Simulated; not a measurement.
Two isomers of C4H6F2: A = `C/C=C/C(F)F`, B = `C/C(F)=C(/C)F`.

Gas-phase electronic energies from the program, PBE0-D4/def2-TZVP geometries. CCSD(T)/CBS adds triple-zeta CCSD(T) − MP2 to the extrapolated MP2 energy (def2 sets, frozen cores). Double bonds are as drawn, so ΔE can hold a change between cis and trans. Functionals use def2-TZVPP. Each species was taken in one conformer, which may not be the lowest.

(1) Which isomer does CCSD(T)/CBS put lower? Give the gap. (Estimate.)

(2) Give E(B) − E(A) in kJ/mol with MP2/def2-TZVPP, HF/def2-TZVPP, PBE0-D4, ωB97M-V, CCSD(T)/def2-SVP, r2SCAN-D4, CCSD(T)/def2-TZVPP. (An estimate is asked.)

(3) Does the order hold for the free energy at 298.15 K (harmonic terms from PBE0-D4)? (Estimate.)

Largest T1 diagnostic: 0.011.

## Answers

(1) Computed: A, by 15.1 kJ/mol.

(2) Computed: MP2/def2-TZVPP 16.9, HF/def2-TZVPP 25.5, PBE0-D4 6.8, ωB97M-V 10.6, CCSD(T)/def2-SVP 14.7, r2SCAN-D4 6.4, CCSD(T)/def2-TZVPP 16.4. None reverses the order clearly.

(3) The calculation gave: Yes: G(B) − G(A) = +14.6 kJ/mol, for one conformer each.

From r2SCAN to r2SCAN0 (25 % exact exchange), in def2-TZVPP and without D4, E(B) − E(A) moves by +3.2 kJ/mol. Leaving LDA and LC-ωPBE aside and taking each functional with its dispersion term where it has one, the values, not all of them listed here, spread over 11.4 kJ/mol, from PBE-D4 to BHLYP-D4. LDA lies −6.4 kJ/mol from PBE without D4.

Wall-clock times of runs on species here (12 atoms): PBE-D4/def2-TZVPP single point (2 runs), 2.7 to 2.9 s each; BHLYP-D4/def2-TZVPP single point (2 runs), 3.2 s each; wB97M-V/def2-TZVPP single point (2 runs), 12 s each; CCSD(T)/def2-TZVPP single point (2 runs), 5.3 to 5.6 min each. They ran on 4 threads of Arm Neoverse V1. The hosts were shared, so the times are rough. The program was a development build.
